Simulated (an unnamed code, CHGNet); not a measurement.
**Fluorite BaF2, cohesive energy**

Reference value: 5.36 ± 0.03 eV/atom (derived here from tabulated measurements, copied from a table, unchecked, brought to a static lattice with a Debye model, atoms in their spin–orbit ground levels; inputs from the CRC Handbook).

```csv
level (code),value (eV/atom),cell (Å³/atom),error (eV/atom)
CHGNet-r²SCAN (CHGNet),5.54,19.95,+0.18
LDA (unnamed code),6.01,18.41,+0.65
PBE (unnamed code),5.29,20.31,-0.07
r²SCAN (unnamed code),5.45,19.81,+0.09
PBE0 (unnamed code),5.16,19.91,-0.20
```

Leaving aside CHGNet-r²SCAN, which can be fitted to such values or carry a doubt: Nearest, and too close to rank with a margin of 0.10 eV/atom (twice that across the reference) picked here for doubts on the reference and the settings: PBE (-0.07 eV/atom), r²SCAN (+0.09 eV/atom). LDA (+0.65 eV/atom) lies farthest from it. Within 0.3 eV/atom: PBE, r²SCAN, PBE0. The least costly first-principles kind among them: DFT without exact exchange (PBE, r²SCAN).

Density-functional levels without +SOC have no spin–orbit coupling, which shifts binding energies of heavy elements. CHGNet-r²SCAN: free atoms can lie outside what these potentials were trained on. Each level is taken at its own relaxed cell. Cutoffs and k meshes differ between the levels. The unnamed code's density-functional and Hartree–Fock values are scalar-relativistic unless marked +SOC, with PAW data made under PBE.

Machine-learned potentials (CHGNet-r²SCAN) are trained on DFT data, which may include these solids.

Differences are worked out from the printed values.

The unnamed code is a program for electronic structure.
